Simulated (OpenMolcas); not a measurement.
**A workflow on C4H5N (3-butenenitrile)**

Aim: a series of 8 runs (UHF/def2-SVP, CASSCF(8,7)/def2-SVP, CASPT2(8,7)/def2-SVP, CASPT2[IPEA 0](8,7)/def2-SVP, SC-NEVPT2(8,7)/def2-SVP, PC-NEVPT2(8,7)/def2-SVP, MC-PDFT[tPBE](8,7)/def2-SVP, MC-PDFT[ftPBE](8,7)/def2-SVP) of C4H5N (3-butenenitrile). 

Program for the calculation: OpenMolcas 26.06.

## (1) Starting point

C4H5N: 10 atoms, total charge 0, spin state singlet. SMILES: `C=CCC#N`. The C1–H6 distance was set to 1.411 Å, away from the relaxed value.

Bond lengths: C1–C2 1.322 Å, C2–C3 1.502 Å, C3–C4 1.453 Å, C4–N5 1.149 Å, C1–H7 1.083 Å, C2–H8 1.086 Å, C3–H9 1.096 Å, C3–H10 1.096 Å. Some angles: C1–C2–C3 125.6°, C2–C3–C4 113.9°, C3–C4–N5 179.2°, C1–C2–H8 120.3°, C3–C2–H8 114.1°, C2–C1–H7 120.8°, C2–C3–H9 110.1°, C2–C3–H10 110.1°, C4–C3–H9 108.3°, C4–C3–H10 108.3°. A long bond or contact: C1–H6 1.411 Å.

## (2) A single-point energy at UHF/def2-SVP (run 1)

geom.xyz

```xyz
10

C     -1.145071    -0.931794    -0.510838
C     -0.346771    -0.980194     0.542262
C      0.704229     0.035206     0.890062
C      0.796329     1.133706    -0.056538
N      0.858629     1.995406    -0.814138
H     -1.078900     0.123300    -1.444900
H     -1.878271    -1.708994    -0.687238
H     -0.418271    -1.804694     1.246062
H      0.509129     0.453506     1.884162
H      1.686729    -0.446294     0.954362
```

step1.input

```
&GATEWAY
  BasLib = $CurrDir
  Coord = geom.xyz
  Basis = def2-SVP
  Group = NoSym

&SEWARD

&SCF
  UHF
  Scramble = 0.25
  PrOrbitals = 1 2
```

The basis set def2-SVP is read from a file made from the Basis Set Exchange's data (not shown).

On the command line:

```
$ export MOLCAS_MEM=1860
$ pymolcas step1.input > step1.log
```

The log of the run:

```text
--- Start Module: gateway ---
[...]
--- Stop Module: gateway /rc=_RC_ALL_IS_WELL_ ---
--- Start Module: seward ---
[...]
      Basis functions           95
--- Stop Module: seward /rc=_RC_ALL_IS_WELL_ ---
[...]
--- Start Module: scf ---
[...]
       Convergence after  31 Iterations
[...]
::    Total SCF energy                               -208.5999592735
[...]
      Total spin, S                                     0.0000000001
[...]
      Total electronic charge=   36.000000
      Total            charge=   -0.000000
[...]
      Dipole Moment (debye):
      Origin of the operator (angstrom)=    0.1632    0.2329    0.0141
                   X= -3.2460E-01               Y= -3.0746E+00               Z=  2.5683E+00           Total=  4.0193E+00
      Quadrupole Moment (debye*angstrom):
[...]
--- Stop Module: scf /rc=_RC_ALL_IS_WELL_ ---
[...]
```

It took 17 s on 1 thread of Arm Neoverse V1, shared host; peak memory 0.52 GiB.

## (3) A single-point energy at CASSCF(8,7)/def2-SVP (run 2)

geom.xyz is that of step 2.

step2.input

```
>>> EXPORT MOLCAS_PRINT=2

&GATEWAY
 BASLIB=$CurrDir
 COORD=geom.xyz
 BASIS=def2-SVP
 GROUP=NoSym

&SEWARD

&RASSCF
 FILEORB=$CurrDir/step1.UnaOrb
 SPIN=1
 NACTEL=8 0 0
 INACTIVE=14
 RAS2=7
 ORBLISTING=Nothing
 ORBAPPEAR=Compact
```

The basis set def2-SVP is read from a file made from the Basis Set Exchange's data (not shown).

On the command line:

```
$ export MOLCAS_MEM=1860
$ pymolcas step2.input > step2.log
```

The log of the run:

```text
--- Start Module: gateway ---
[...]
--- Stop Module: gateway /rc=_RC_ALL_IS_WELL_ ---
--- Start Module: seward ---
[...]
      Basis functions           95
--- Stop Module: seward /rc=_RC_ALL_IS_WELL_ ---
[...]
--- Start Module: rasscf ---
[...]
      Number of active orbitals                  7
[...]
      Spin quantum number                      0.0
[...]
      Active orbitals                            7
[...]
      Number of CSFs                           490
[...]
      Number of root(s) required                 1
[...]
 ###    WARNING: Large orbital rotation.                                     ###
 ###############################################################################
      Molecular orbital  21 of symmetry 1 MO space 2  weight is    0.032900
[...]
      Convergence after 34 iterations
[...]
      printout of CI-coefficients larger than  0.05 for root  1
      energy=    -208.684374
      conf/sym  1111111     Coeff  Weight
             1  2222000  -0.95274 0.90772
             3  2220200   0.12634 0.01596
            14  22udud0   0.05232 0.00274
            32  2u2d200   0.05007 0.00251
            74  2202020   0.19015 0.03616
           145  2022002   0.15425 0.02379
      Natural orbitals and occupation numbers for root  1
      sym 1:   1.998358   1.939508   1.919010   1.952717   0.048472   0.081914   0.060021
      ************************************************************************************************************************
      *                                                    Final results                                                     *
[...]
::    RASSCF root number  1 Total energy:   -208.68437423
[...]
      Total electronic charge=   36.000000
      Total            charge=   -0.000000
[...]
      Dipole Moment (debye):
      Origin of the operator (angstrom)=    0.1632    0.2329    0.0141
                   X= -3.1517E-01               Y= -3.0366E+00               Z=  2.5432E+00           Total=  3.9734E+00
      Quadrupole Moment (debye*angstrom):
[...]
--- Stop Module: rasscf /rc=_RC_ALL_IS_WELL_ ---
[...]
```

It took 23 s on 1 thread of Arm Neoverse V1, shared host; peak memory 0.52 GiB.

Run 3 isn't shown in full; the table further down has it.

## (4) A single-point energy at CASPT2[IPEA 0](8,7)/def2-SVP (run 4)

geom.xyz is that of step 3.

step4.inp

```
&GATEWAY
  BasLib=$CurrDir
  Coord=geom.xyz
  Basis=def2-SVP
  Group=NoSym

&SEWARD

&RASSCF
  FileOrb=$CurrDir/step2.RasOrb
  Spin=1
  Nactel=8 0 0
  Inactive=14
  Ras2=7
  OrbListing=Nothing
  OrbAppear=Compact

&CASPT2
  IPEA=0
  Imaginary=0.1
  Frozen=5
```

The basis set def2-SVP is read from a file made from the Basis Set Exchange's data (not shown).

On the command line:

```
$ export MOLCAS_MEM=1860
$ pymolcas step4.inp > step4.log
```

The log of the run:

```text
--- Start Module: gateway ---
[...]
--- Stop Module: gateway /rc=_RC_ALL_IS_WELL_ ---
[...]
      Basis functions           95
[...]
--- Start Module: rasscf ---
[...]
      Number of active orbitals                  7
[...]
      Spin quantum number                      0.0
[...]
      Active orbitals                            7
[...]
      Number of CSFs                           490
[...]
      Number of root(s) required                 1
[...]
      Convergence after  5 iterations
[...]
      printout of CI-coefficients larger than  0.05 for root  1
      energy=    -208.684374
      conf/sym  1111111     Coeff  Weight
             1  2222000  -0.95274 0.90771
             3  2220200   0.12635 0.01596
            14  22udud0   0.05233 0.00274
            32  2u2d200   0.05008 0.00251
            74  2202020   0.19017 0.03616
           145  2022002   0.15425 0.02379
      Natural orbitals and occupation numbers for root  1
      sym 1:   1.998357   1.939503   1.918998   1.952712   0.048478   0.081927   0.060025
      ************************************************************************************************************************
      *                                                    Final results                                                     *
[...]
::    RASSCF root number  1 Total energy:   -208.68437424
[...]
      Total electronic charge=   36.000000
      Total            charge=   -0.000000
[...]
      Dipole Moment (debye):
      Origin of the operator (angstrom)=    0.1632    0.2329    0.0141
                   X= -3.1512E-01               Y= -3.0367E+00               Z=  2.5434E+00           Total=  3.9737E+00
      Quadrupole Moment (debye*angstrom):
[...]
--- Stop Module: rasscf /rc=_RC_ALL_IS_WELL_ ---
[...]
--- Start Module: caspt2 ---
[...]
 ###    WARNING: User changed nr of frozen orbitals.                         ###
 ###############################################################################
[...]
      E2 (Variational):          -0.6051364169
      Total energy:            -209.2895106522
[...]
      Reference weight:           0.82836
[...]
::    CASPT2 Root  1     Total energy:   -209.28951065
[...]
--- Stop Module: caspt2 /rc=_RC_ALL_IS_WELL_ ---
[...]
```

Wall time 12 s (1 thread of Arm Neoverse V1, shared host); peak memory 0.52 GiB.

Runs 5 to 7 aren't shown in full; the table further down has their settings and results.

## (5) A single-point energy at MC-PDFT[ftPBE](8,7)/def2-SVP (run 8)

geom.xyz is that of step 4.

step8.input

```
&GATEWAY
BasLib=$CurrDir
Coord=geom.xyz
Basis=def2-SVP
Group=NoSym
&SEWARD
&RASSCF
FileOrb=$CurrDir/step2.RasOrb
Spin=1
Nactel=8 0 0
Inactive=14
Ras2=7
OrbListing=Nothing
OrbAppear=Compact
&MCPDFT
KSDFT=FT:PBE
```

The basis set def2-SVP is read from a file made from the Basis Set Exchange's data (not shown).

On the command line:

```
$ export MOLCAS_MEM=1860
$ pymolcas step8.input > step8.log
```

The log of the run:

```text
--- Start Module: gateway ---
[...]
--- Stop Module: gateway /rc=_RC_ALL_IS_WELL_ ---
[...]
      Basis functions           95
[...]
--- Start Module: rasscf ---
[...]
      Number of active orbitals                  7
[...]
      Spin quantum number                      0.0
[...]
      Active orbitals                            7
[...]
      Number of CSFs                           490
[...]
      Number of root(s) required                 1
[...]
      Convergence after  5 iterations
[...]
      printout of CI-coefficients larger than  0.05 for root  1
      energy=    -208.684374
      conf/sym  1111111     Coeff  Weight
             1  2222000  -0.95274 0.90771
             3  2220200   0.12635 0.01596
            14  22udud0   0.05233 0.00274
            32  2u2d200   0.05008 0.00251
            74  2202020   0.19017 0.03616
           145  2022002   0.15425 0.02379
      Natural orbitals and occupation numbers for root  1
      sym 1:   1.998357   1.939503   1.918998   1.952712   0.048478   0.081927   0.060025
      ************************************************************************************************************************
      *                                                    Final results                                                     *
[...]
::    RASSCF root number  1 Total energy:   -208.68437424
[...]
      Total electronic charge=   36.000000
      Total            charge=   -0.000000
[...]
      Dipole Moment (debye):
      Origin of the operator (angstrom)=    0.1632    0.2329    0.0141
                   X= -3.1512E-01               Y= -3.0367E+00               Z=  2.5434E+00           Total=  3.9737E+00
      Quadrupole Moment (debye*angstrom):
[...]
--- Stop Module: rasscf /rc=_RC_ALL_IS_WELL_ ---
[...]
--- Start Module: mcpdft ---
[...]
 ###    WARNING: Deprecation warning: KSDF should be replaced                ###
 ###    with FUNC keyword                                                    ###
 ###############################################################################
[...]
::    MCPDFT root number  1 Total energy:   -209.72774112
--- Stop Module: mcpdft /rc=_RC_ALL_IS_WELL_ ---
[...]
```

It took 11 s on 1 thread of Arm Neoverse V1, shared host; peak memory 0.52 GiB.

## (6) Overview of the runs

| run | level | scramble | active rule | energy (Eh) | dipole moment (D) of the reference | wall time |
| --- | --- | --- | --- | --- | --- | --- |
| 1 | UHF/def2-SVP | 0.25 | – | -208.599959 | 4.02 | 17 s |
| 2 | CASSCF(8,7)/def2-SVP | – | frontier window | -208.684374 | 3.97 | 23 s |
| 3 | CASPT2(8,7)/def2-SVP | – | frontier window | -209.287332 | 3.97 | 14 s |
| 4 | CASPT2[IPEA 0](8,7)/def2-SVP | – | frontier window | -209.289511 | 3.97 | 12 s |
| 5 | SC-NEVPT2(8,7)/def2-SVP | – | frontier window | -209.286782 | 3.97 | 9.9 s |
| 6 | PC-NEVPT2(8,7)/def2-SVP | – | frontier window | -209.287828 | 3.97 | 9.9 s |
| 7 | MC-PDFT[tPBE](8,7)/def2-SVP | – | frontier window | -209.639630 | 3.97 | 10 s |
| 8 | MC-PDFT[ftPBE](8,7)/def2-SVP | – | frontier window | -209.727741 | 3.97 | 11 s |

## (7) Outcome

| quantity | value |
| --- | --- |
| run 8, MC-PDFT[ftPBE](8,7)/def2-SVP: total energy | -209.72774 Eh |
| run 8, MC-PDFT[ftPBE](8,7)/def2-SVP: dipole moment (CASSCF density) | 3.97 D |

Below the UHF energy at the same shape and in the same basis (def2-SVP): CASSCF(8,7) -84.4 mEh; CASPT2(8,7) -687.4 mEh; CASPT2[IPEA 0](8,7) -689.6 mEh; SC-NEVPT2(8,7) -686.8 mEh; PC-NEVPT2(8,7) -687.9 mEh. Active-space methods hold only the correlation inside their space unless a perturbation or CI step follows. All runs together took 1.8 min, the longest 23 s.
